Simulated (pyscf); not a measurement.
**Routes from PH₃ (SMILES P) + BH₃ (SMILES B)**

Candidate steps break at most two bonds and form at most two. Each was searched with GFN2-xTB (tblite) first. Structures and frequencies: ωB97X-D3(BJ)/def2-SVP in PySCF. Energies: ωB97M-D3(BJ)/def2-TZVP, kcal/mol, from the separated reactants, singlet surface; ΔG‡ with ideal gas, 1 atm, RRHO with modes under 100 cm⁻¹ raised to 100, one conformer, R ln 2 for chiral ones without a mode under 150 cm⁻¹.

```json
[
 {"products": "H₂B–PH₂ + H₂", "type": "four-centre exchange", "ΔE‡": "8.1", "ΔE": "-2.7", "ΔG‡ 298 K": "18.3", "ΔG‡ 900 K": "36.5", "ν‡ (cm⁻¹)": "833i"},
 {"products": "PH₃ + BH₃", "type": "four-centre exchange", "ΔE‡": "11.3", "ΔE": "0.0", "ΔG‡ 298 K": "22.6", "ΔG‡ 900 K": "42.0", "ν‡ (cm⁻¹)": "592i"}
]
```

PH₃ and BH₃ also join without a barrier into the Lewis adduct H₃P–BH₃, which is not listed; it lies below the separated reactants, so the barriers counted from it are higher. The second row swaps a hydrogen atom between P and B and gives the reactants back. Plain bond fissions and candidates not yet searched are not listed either, and one of them may be faster. Each barrier is that of the saddle found; lower ones may exist.
